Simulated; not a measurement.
Someone proposes this structure and relaxes it. [SiF4]+ (intended: bonds F1–Si2, Si2–F3, Si2–F4, Si2–F5), positions of F1 and Si2 exchanged.

```xyz
5

F      0.0000     0.0000     0.0000
Si     1.5353    -0.1618     0.2635
F     -0.3102     1.4866    -0.3827
F     -0.7949    -0.3827     1.2940
F     -0.4302    -0.9422    -1.1748
```
Charge +1, spin multiplicity 2.

Calculation: PBE0/def2-TZVP, unrestricted.

After 42 energy evaluations the energy has fallen by 368.2 kcal/mol and the intended bonds are there. Against the start: No longer counted as bonds: F1–F3 (1.57 → 2.64 Å), F1–F4 (1.57 → 2.64 Å), F1–F5 (1.57 → 2.02 Å). Newly counted as bonds: Si2–F3 (2.56 → 1.52 Å), Si2–F4 (2.56 → 1.52 Å), Si2–F5 (2.56 → 1.64 Å). The end point (C2v): minimum.

Final geometry:
Distances (Å): F1–Si2 1.640, Si2–F3 1.522, Si2–F4 1.522, Si2–F5 1.640; angles (°): F1–Si2–F3 113.4, F1–Si2–F4 113.4, F1–Si2–F5 76.1, F3–Si2–F4 119.4, F3–Si2–F5 113.4, F4–Si2–F5 113.4.

At the end point <S²> = 0.76. Bonds are judged by distance (1.2 times the sum of covalent radii, 1.32 for bridging hydrogen, 1.5 where pieces are held stiffly; atoms across a flat four-ring of two O, N, S or halogen bridges, and doubly bridged s-block atoms, are not joined).
